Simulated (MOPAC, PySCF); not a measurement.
C₅H₅N, SMILES `c1ccncc1`, neutral singlet in the gas phase. 

Z-matrix (Å, degrees):
```
C
C 1 1.3925
H 2 1.0923 1 121.29
C 1 1.3925 2 118.52 3 180.00
H 4 1.0923 1 121.30 2 180.00
H 1 1.0931 2 120.74 3 0.00
C 4 1.3952 5 120.37 1 -180.00
N 7 1.3303 4 123.55 5 -180.00
C 8 1.3304 7 117.71 4 0.00
H 7 1.0965 8 116.39 9 180.00
H 9 1.0966 8 116.41 7 -180.00
```
Charge 0, multiplicity 1.

All levels are single points at this geometry (PBE0-D4/def2-SVP); Pople sets use spherical d functions. Orbital energies aren't observables, and empty levels follow the basis.

| level | HOMO (eV) | LUMO (eV) | gap (eV) | dipole (D) | vertical IE, Delta-SCF (eV) |
|---|---|---|---|---|---|
| PBE0-D4/def2-TZVP in PySCF | -7.40 | -0.83 | 6.57 | 2.21 | 9.48 |
| B3LYP/6-311+G** in PySCF | -7.20 | -1.11 | 6.09 | 2.35 | – |
| BP86/6-31G* in PySCF | -5.62 | -1.46 | 4.17 | 2.11 | – |
| M06-2X/6-31G* in PySCF | -8.52 | 0.47 | 8.99 | 2.19 | – |
| SVWN5/6-31G* in PySCF | -5.56 | -1.56 | 4.00 | 2.16 | 9.24 |
| HF/6-31G* in PySCF | -9.32 | 3.38 | 12.70 | 2.32 | – |
| AM1 in MOPAC | -10.02 | 0.16 | 10.17 | 1.97 | – |
| PM3 in MOPAC | -10.11 | -0.02 | 10.09 | 1.95 | – |
| PM7 in MOPAC | -10.27 | -0.24 | 10.03 | 2.40 | – |
